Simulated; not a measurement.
**triplet HOF at 6 levels**

Aim: a comparison of 6 runs (U-r2SCAN0/STO-3G, U-revPBE/STO-3G, UBLYP/STO-3G, UBCCD(T)/STO-3G, UCCSDT(Q)/STO-3G, UCCSD/STO-3G) of triplet HOF. 

The results are computed with an electronic-structure code.

41 further runs of the same task are left out: 1 that didn't finish, 40 set aside as unsound or not needed.

## 1. The molecule

The species is HOF (3 atoms), meant as a triplet with charge 0. As SMILES of the parent species, `OF`. The coordinates come from a GFN2-xTB relaxation. That shape belongs to the parent species and isn't relaxed for this state.

Bond lengths: O1–F2 1.386 Å, O1–H3 0.971 Å. Angles: F2–O1–H3 102.3°.

## 2. The energy at U-r2SCAN0/STO-3G (run 1)

File molecule.yaml:

```yaml
crystal:
  periodic: [false, false, false]
  atoms:
    - {symbol: O, position_ang: [0.414430, -0.197140, 0.208800]}
    - {symbol: F, position_ang: [-0.212000, 1.020440, -0.004820]}
    - {symbol: H, position_ang: [-0.202430, -0.823300, -0.203980]}
basis:
  gaussian: {orbitals: STO-3G}
magnetization: {spin_polarized: true, initial_magnetization: 2}
hamiltonian: {xc: {name: r2SCAN0}}
accuracy: high
```

Run with:

```sh
$ dft run molecule.yaml --threads 1 --pin off --max-ram 2610MiB --events-out events.jsonl --progress --plain --runs-dir runs
```

Output:

```text
Warning: RAYON_NUM_THREADS=1 ignored (pool sized by the plan → 1); use --threads N
Functional definition: r2SCAN0
  name "r2SCAN0"
  parameter a = 0.25
  parameter k0 = 0.174
  parameter k1 = 0.065
  parameter a1 = 4.9479
  exchange = (1 - a)*r2scan_x(k0 = k0, k1 = k1, a1 = a1) + a*exact_x
  correlation = r2scan_c
168 factors; integrals over basis functions are off by at most 3.5e-8 eV
mean field evaluation 1: about -4702.5412 eV, gradient 4.7e0 eV
mean field evaluation 2: about -4702.7570 eV, gradient 1.3e0 eV
mean field evaluation 4: about -4702.7774 eV, gradient 9.5e-2 eV
mean field evaluation 8: about -4702.8323 eV, gradient 5.7e-3 eV
mean field evaluation 16: about -4702.8323 eV, gradient 2.3e-7 eV
mean field -4702.83232195 eV, -172.8259001374 hartree, gradient 3.5e-8 eV, S^2 2.001959; 0 other end points of the search recorded, 0 dependent functions left out
reference -4702.83232226 eV, -172.8259001487 hartree; 10, 8 occupied and 1, 3 virtual orbitals, 168 factors
Total energy: -4702.83232226 eV, -172.8259001487 hartree
```

Run time: 1.7 s. Hardware: 1 thread of Arm Neoverse V2, shared host; peak memory 0.15 GiB.

## 3. The energy at U-revPBE/STO-3G (run 2)

File job.yaml:

```yaml
crystal:
  periodic: [false, false, false]
  atoms:
    - {symbol: O, position_ang: [0.414430, -0.197140, 0.208800]}
    - {symbol: F, position_ang: [-0.212000, 1.020440, -0.004820]}
    - {symbol: H, position_ang: [-0.202430, -0.823300, -0.203980]}
basis:
  gaussian:
    orbitals: STO-3G
magnetization:
  spin_polarized: true
  initial_magnetization: 2
hamiltonian:
  xc: {name: revPBE}
accuracy: high
```

Run with:

```sh
$ dft run job.yaml --threads 1 --pin off --max-ram 2610MiB --events-out events.jsonl --progress --plain --runs-dir runs
```

Output:

```text
Warning: RAYON_NUM_THREADS=1 ignored (pool sized by the plan → 1); use --threads N
Functional definition: revPBE
  name "revPBE"
  parameter kappa = 1.245
  parameter beta = 0.06672455060314922
  exchange = pbe_x(kappa = kappa, mu = beta*pi^2/3)
  correlation = pbe_c(beta = beta)
168 factors; integrals over basis functions are off by at most 3.5e-8 eV
mean field evaluation 1: about -4703.1146 eV, gradient 5.9e0 eV
mean field evaluation 2: about -4701.8498 eV, gradient 1.4e1 eV
mean field evaluation 4: about -4703.4077 eV, gradient 1.7e-1 eV
mean field evaluation 8: about -4703.3927 eV, gradient 7.1e-3 eV
mean field evaluation 16: about -4703.3927 eV, gradient 2.4e-7 eV
mean field evaluation 32: about -4703.3927 eV, gradient 5.6e-9 eV
mean field -4703.39266475 eV, -172.8464923554 hartree, gradient 5.6e-9 eV, S^2 2.000928; 3 other end points of the search recorded, 0 dependent functions left out
reference -4703.39266598 eV, -172.8464924007 hartree; 10, 8 occupied and 1, 3 virtual orbitals, 168 factors
Total energy: -4703.39266598 eV, -172.8464924007 hartree
```

Wall time 1.1 s (1 thread of Arm Neoverse V2, shared host); peak memory 0.093 GiB.

Runs 3 to 5 aren't shown in full; the table further down has their settings and results.

## 4. The energy at UCCSD/STO-3G (run 6)

File molecule.yaml:

```yaml
crystal:
  periodic: [false, false, false]
  atoms:
    - {symbol: O, position_ang: [0.414430, -0.197140, 0.208800]}
    - {symbol: F, position_ang: [-0.212000, 1.020440, -0.004820]}
    - {symbol: H, position_ang: [-0.202430, -0.823300, -0.203980]}
basis:
  gaussian:
    orbitals: STO-3G
magnetization:
  spin_polarized: true
  initial_magnetization: 2
correlation:
  method: ccsd
  frozen_orbitals: {F: 1, H: 0, O: 1}
accuracy: high
scf:
  omitted_lower_state_checks: [cluster_reference, increment]
```

Run with:

```sh
$ dft run molecule.yaml --threads 1 --pin off --max-ram 2610MiB --events-out events.jsonl --progress --plain --runs-dir runs
```

Output:

```text
Warning: RAYON_NUM_THREADS=1 ignored (pool sized by the plan → 1); use --threads N
[... 13 lines left out ...]
2 core orbitals not correlated: weight in the atoms' cores, before any rotation towards them, 1.000 or more for the frozen orbitals, at most 0.000 for the correlated occupied ones
[... 30 lines left out ...]
Total energy: -4687.14564186 eV, -172.2494252768 hartree
Checks for a lower state left out: cluster_reference, increment
```

It took 0.16 s on 1 thread of Arm Neoverse V2, shared host.

## 5. Overview of the runs

| run | level | frozen core orbitals | energy (Eh) | ⟨S²⟩ | wall time |
| --- | --- | --- | --- | --- | --- |
| 1 | U-r2SCAN0/STO-3G | – | -172.825900 | 2.002 | 1.7 s |
| 2 | U-revPBE/STO-3G | – | -172.846492 | 2.001 | 1.1 s |
| 3 | UBLYP/STO-3G | – | -172.830811 | 2.001 | 1 s |
| 4 | UBCCD(T)/STO-3G | 2 | -172.249874 | 2.006 | 0.18 s |
| 5 | UCCSDT(Q)/STO-3G | 2 | -172.250179 | 2.006 | 0.4 s |
| 6 | UCCSD/STO-3G | 2 | -172.249425 | 2.006 | 0.16 s |

## 6. What came out

| quantity | value |
| --- | --- |
| run 6: total energy | -172.24943 Eh |
| run 6: correlation energy (2 core orbitals frozen) | -67.8 mEh |
| run 6: ⟨S²⟩ of the reference determinant | 2.006 |
| run 6: T1 diagnostic | 0.064 |

In words: Totals of different functionals can't be ranked against each other. In runs 1, 2, 3, 4, 5, 6 the basis is minimal, so the values are rough. All runs together took 4.6 s, the longest 1.7 s.
